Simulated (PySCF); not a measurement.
## Frontier levels across methods

Compound: C4H8F2.
Numbering: `[CH3:1][C@H:2]([F:3])[C@@H:4]([CH3:5])[F:6]` (hydrogens: H7, H8, H9 on C1; H10 on C2; H11 on C4; H12, H13, H14 on C5)

Geometry (PBE0-D3(BJ)/def2-SVP, Å), atoms numbered from 1 in this order:
```xyz
14
C4H8F2 angstrom
C     -1.8489   -0.5303    0.0471
C     -0.6727    0.3516    0.3778
F     -0.6580    1.4456   -0.4672
C      0.6710   -0.3516    0.2300
C      1.8471    0.5300    0.5617
F      0.6560   -1.4463    1.0742
H     -1.7825   -0.8823   -0.9937
H     -2.7907    0.0229    0.1693
H     -1.8593   -1.4029    0.7142
H     -0.7537    0.7308    1.4134
H      0.7522   -0.7300   -0.8058
H      2.7891   -0.0225    0.4380
H      1.8567    1.4038   -0.1039
H      1.7810    0.8802    1.6031
```

Basis pcSseg-1 throughout (PySCF), one geometry. One conformer (not necessarily the lowest) at the PBE0-D3(BJ)/def2-SVP geometry, without solvent, vibrations or thermal averaging.

How do the orbital energies and the gap change with the method?

```tsv
method	kind	HOMO (eV)	LUMO (eV)	gap (eV)	SCF cycles
BLYP	GGA	-7.27	0.92	8.20	12
OPBE	GGA	-7.28	1.05	8.33	12
PBE	GGA	-7.34	0.90	8.24	12
B97-D	GGA	-7.42	1.02	8.44	12
BP86	GGA	-7.46	0.88	8.34	12
LDA	LDA	-7.47	0.66	8.14	12
KT2	GGA	-7.49	0.85	8.34	12
KT3	GGA	-7.52	0.81	8.33	12
B97-2	global hybrid	-8.74	1.81	10.56	12
B3LYP	global hybrid	-8.78	1.43	10.21	12
PBE0	global hybrid	-9.00	1.78	10.79	12
mPW1PW91	global hybrid	-9.06	1.80	10.86	12
CAM-B3LYP	range-separated hybrid	-10.48	2.59	13.08	12
BHandHLYP	global hybrid	-10.59	2.43	13.02	12
wB97X-D	range-separated hybrid	-10.96	3.64	14.59	12
LC-wPBE	range-separated hybrid	-11.77	3.99	15.76	12
HF	Hartree–Fock	-12.93	4.61	17.55	10
```

The HOMO spans 5.66 eV, from BLYP down to HF, and the gap runs from 8.14 eV (LDA) to 17.55 eV (HF). Over the methods BLYP (0 %), OPBE (0 %), PBE (0 %), B97-D (0 %), BP86 (0 %), LDA (0 %), KT2 (0 %), KT3 (0 %), B97-2 (21 %), B3LYP (20 %), PBE0 (25 %), mPW1PW91 (25 %), BHandHLYP (50 %), HF (100 %), a straight line through the gap against the share of exact exchange rises by 0.93 eV for each 10 % (correlation coefficient 0.999). The dipole is below 0.03 D at every level.

Timing: 15 timed runs behind this (inputs of 14 atoms) took 5.1 to 18 s of wall time each (median 13 s), on one thread (processor not recorded). Of these: HF/pcSseg-1 NMR shielding, 5.1 s; B3LYP/pcSseg-1 NMR shielding, 11 s; wB97X-D/pcSseg-1 NMR shielding, 12 s; LDA/pcSseg-1 NMR shielding, 13 s; LC-wPBE/pcSseg-1 NMR shielding, 17 s; KT3/pcSseg-1 NMR shielding, 18 s. Each time covers all that its run computed.
